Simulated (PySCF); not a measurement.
# BSiH4 (SMILES [BH][SiH3]): UB2PLYP/STO-6G

What is the vertical ionisation energy of BSiH4 at UB2PLYP/STO-6G? 

The calculation is run with PySCF 2.14.0.

5 further runs of the same task are left out: 5 set aside as unsound or not needed.

### 1 Starting point

BSiH4: 6 atoms, total charge 0, spin state doublet. As SMILES, `[BH][SiH3]`. The coordinates come from a GFN2-xTB relaxation.

Bond lengths: B1–Si2 1.908 Å, B1–H3 1.158 Å, Si2–H4 1.483 Å, Si2–H5 1.476 Å, Si2–H6 1.476 Å. Angles: B1–Si2–H4 119.8°, B1–Si2–H5 111.1°, B1–Si2–H6 111.7°, Si2–B1–H3 148.3°, H4–Si2–H5 103.5°, H4–Si2–H6 103.4°, H5–Si2–H6 106.3°.

### 2 The energy at UB2PLYP/STO-6G

Contents of input.py:

```python
from pyscf import gto, dft, mp

mol = gto.M(
    atom='''
B      0.938510    -0.830080     0.651420
Si    -0.268720     0.378400    -0.198310
H      1.206890    -1.921260     0.929580
H     -1.511470    -0.138420    -0.820190
H      0.392690     1.102720    -1.300860
H     -0.757900     1.408630     0.738360
''',
    verbose=3,
    max_memory=1860,
    spin=1,
    basis='sto-6g',
)

mf = dft.UKS(mol, xc='0.53*HF + 0.47*B88, 0.73*LYP')
mf.grids.level = 5
mf.conv_tol = 1e-10
mf.kernel()
if not mf.converged:
    mf = mf.newton().run(mf.mo_coeff, mf.mo_occ)

pt = mp.MP2(mf, frozen=6).run()
e_tot = mf.e_tot + 0.27 * pt.e_corr
print('PT2 part  %.8f' % (0.27 * pt.e_corr))
print('E = %.10f Eh' % e_tot)
```

Command:

```sh
$ OMP_NUM_THREADS=1 python input.py
```

The log of the run:

```text
WARN: HOMO -0.0222646337149403 >= LUMO -0.0222646337149408

converged SCF energy = -315.273969915011  <S^2> = 0.75332425  2S+1 = 2.0033215
E(UMP2) = -315.353363734877  E_corr = -0.0793938198663568
E(SCS-UMP2) = -315.365857046642  E_corr = -0.091887131630635
PT2 part  -0.02143633
E = -315.2954062464 Eh
```

It took 6.3 s on 1 thread of Arm Neoverse V1, shared host; peak memory 0.2 GiB.

### 3 The singlet cation

Contents of job.py:

```python
from pyscf import gto, dft, mp

mol = gto.M(
    atom='''
B      0.938510    -0.830080     0.651420
Si    -0.268720     0.378400    -0.198310
H      1.206890    -1.921260     0.929580
H     -1.511470    -0.138420    -0.820190
H      0.392690     1.102720    -1.300860
H     -0.757900     1.408630     0.738360
''',
    max_memory=1860,
    charge=1,
    verbose=3,
    basis='sto-6g',
    spin=0,
)

ks = dft.RKS(mol, xc='0.53*HF + 0.47*B88, 0.73*LYP')
ks.conv_tol = 1e-10
ks.grids.level = 5
ks.kernel()
if not ks.converged:
    ks = ks.newton().run(ks.mo_coeff, ks.mo_occ)

pt = mp.MP2(ks, frozen=6).run()
e_tot = ks.e_tot + 0.27 * pt.e_corr
print('PT2 part  %.8f' % (0.27 * pt.e_corr))
print(f'total energy: {e_tot:.8f} hartree')
```

Command:

```sh
$ OMP_NUM_THREADS=1 python job.py
```

The log of the run:

```text
converged SCF energy = -315.044056446575
E(RMP2) = -315.139980301867  E_corr = -0.0959238552910833
E(SCS-RMP2) = -315.152984166593  E_corr = -0.108927720017161
PT2 part  -0.02589944
total energy: -315.06995589 hartree
```

Run time: 3.9 s. Hardware: 1 thread of Arm Neoverse V1, shared host; peak memory 0.2 GiB.

### 4 What came out

Level: UB2PLYP/STO-6G, 6 core orbitals frozen.

```
                                                               quantity          value
                                            doublet BSiH4: total energy  -315.29541 Eh
                                doublet BSiH4: dipole moment (SCF part)         0.43 D
doublet BSiH4: HOMO energy (SCF part's orbitals) (highest over α and β)       -4.63 eV
 doublet BSiH4: LUMO energy (SCF part's orbitals) (lowest over α and β)        2.80 eV
                                                    doublet BSiH4: ⟨S²⟩          0.753
                                           singlet cation: total energy  -315.06996 Eh
                      singlet cation: HOMO energy (SCF part's orbitals)      -15.63 eV
                      singlet cation: LUMO energy (SCF part's orbitals)       -7.58 eV
                    singlet cation: HOMO–LUMO gap (SCF part's orbitals)        8.05 eV
                     vertical ionisation energy (to the singlet cation)       6.135 eV
```

What this shows: The vertical ionisation energy comes to 6.13 eV (592 kJ/mol). Only the singlet of the ionised species was computed; a triplet could lie lower. In a minimal basis such a difference can be off by several eV, whatever the method. Mulliken charges (doublet BSiH4) run from -0.16 on H4 to +0.53 on Si2; they depend strongly on the basis.
